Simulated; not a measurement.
BiClO in space group P4/nmm (No. 129; Bi on 2c, Cl on 2c, O on 2a), PBE in a plane-wave PAW code, all energies at zero smearing, with the estimated change up to a 700 eV cutoff added, with one set of potentials and settings (totals compare only within such a set). Cell of 6 atoms (2 Bi, 2 Cl, 2 O): -28089.515 eV.

```json
[
 {"element": "Bi", "reference phase": "R-3m, 2 atoms in the cell", "E (eV/atom)": "-12396.5536"},
 {"element": "Cl", "reference phase": "Cmce, 4 atoms in the cell", "E (eV/atom)": "-1079.4982"},
 {"element": "O", "reference phase": "C2/m, 4 atoms in the cell, spin-polarised", "E (eV/atom)": "-565.0000"}
]
```

Formation energy per atom, worked out: (-28089.515 − 2×(-12396.5536) − 2×(-1079.4982) − 2×(-565.0000))/6 = -1.235 eV/atom (-119 kJ per mol of atoms), at 0 K, without zero-point energy or fitted corrections.

Measured, for comparison: ΔH_f (eV/atom) -1.27 [room temperature; 298 K; as given in CRC Handbook of Chemistry and Physics, Standard Thermodynamic Properties of Chemical Substances] against -1.24. The calculation is for a static lattice.

The first step of the workflow began from a Materials Project structure, measured or hypothetical; the Crystallography Open Database files this formula in space group No. 129, but the cells were not matched. Its standing as an ambient phase is unchecked. The PBE relaxation kept the symmetry of its start; its stability against distortions is not shown here. A crystal of weakly bound layers computed without a dispersion correction: the cell and the soft elastic constants depend strongly on that. The references are the lowest solids computed at this level, not always the standard phases (solids in place of the gases). Spin–orbit coupling is left out wherever it is not named.

Potentials: the later of the program's two PAW sets.
